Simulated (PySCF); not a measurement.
PySCF input:

```python
from pyscf import gto, scf, dft

mol = gto.M(
    atom='''
    C    -0.04566875   -0.39730660    0.75842068
    N    -0.06068296    0.82151507    0.08928388
    C    -0.09709549   -0.43786549   -0.70192434
    H     0.80979662    1.34633935    0.06235923
    H    -1.03269690   -0.61561274   -1.21833865
    H     0.71084104   -0.74816657    1.44822405
    H     0.79342538   -0.72213289   -1.25620991
    ''',
    basis='def2-tzvpd',
    charge=0,
    spin=1,
    verbose=4,
)

mf = dft.UKS(mol, xc='tpssh').density_fit(auxbasis='def2-universal-jkfit')
mf.grids.level = 3
mf.conv_tol = 1e-9
mf.max_cycle = 100
mf.max_memory = 1500
mf.kernel()
if not mf.converged:
    mf = mf.newton()
    mf.kernel(mf.make_rdm1())
for _ in range(2):
    mo, _, stable, _ = mf.stability(return_status=True)
    if stable:
        break
    mf.kernel(mf.make_rdm1(mo, mf.mo_occ))
mf.analyze()
```

Problem. Which total energy does the run end on?

Solution. -133.31321 Eh (TPSSh/def2-TZVPD).

It need not be the lowest isomer of its formula.
